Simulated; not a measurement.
HNB, quartet: reading a ladder of total energies

Geometry: displaced at random from a stationary point.

```yaml
atoms:
  - { symbol: B, position_ang: [0.0929, 0.0761, 0.8574] }
  - { symbol: N, position_ang: [-0.0720, -0.1128, -0.5828] }
  - { symbol: H, position_ang: [0.0046, 0.7514, -1.0977] }
```

Basis cc-pVDZ. Only valence electrons are correlated (noble-gas cores frozen), which leaves 9 electrons in 31 orbitals. R marks a restricted (for open shells ROHF) determinant, U an unrestricted one.

Full CI isn't at hand for all of this; UCCSDT(Q) serves as the reference, and is uncertain by about the last step of the cluster series.

Runs differ by some tens of microhartree through their thresholds and, for an open shell, their frozen cores, so steps under 0.03 kcal/mol mean nothing.

| level | total energy (hartree) |
| --- | --- |
| UHF | -79.538786 |
| UMP2 | -79.703920 |
| UCCSD | -79.727430 |
| UCCSD(T) | -79.732456 |
| UCCSDT | -79.733437 |
| UCCSDT(Q) | -79.733838 |

Question: What is the correlation energy at UCCSDT(Q), and what share of it do UMP2 and UCCSD(T) recover?

Answer: E(corr) = -79.733838 − (-79.538786) = -0.195052 hartree = -5.308 eV. UMP2: -0.165134 / -0.195052 = 84.66 %. UCCSD(T): -0.193670 / -0.195052 = 99.29 %.

Question: By how many kcal/mol does UCCSD(T) miss UCCSDT(Q) (1 hartree = 627.509 kcal/mol), and which steps make up the rest?

Answer: -79.732456 − (-79.733838) = 0.001382 hartree = 0.87 kcal/mol. Steps: UCCSDT − UCCSD(T) = -0.62, UCCSDT(Q) − UCCSDT = -0.25 kcal/mol. Differences between like states or geometries often cancel part of this.

Run times: 128 timed runs behind this (inputs of 3 atoms) took 0.21 to 16 s of wall time each (median 1.9 s), on one thread of AMD EPYC 7B13. Among them: CCSD(T)/cc-pVDZ (14 runs), 1 to 9 s each; CCSDT(Q)/cc-pVDZ (14 runs), 7 to 16 s each. Launch command: `dft run in.yaml --threads 1 --pin off --events-out ev --progress --plain --max-ram 2393MiB`. The times give a sense of scale, and aren't a controlled comparison. The hosts were shared with other jobs. The program was a development build.
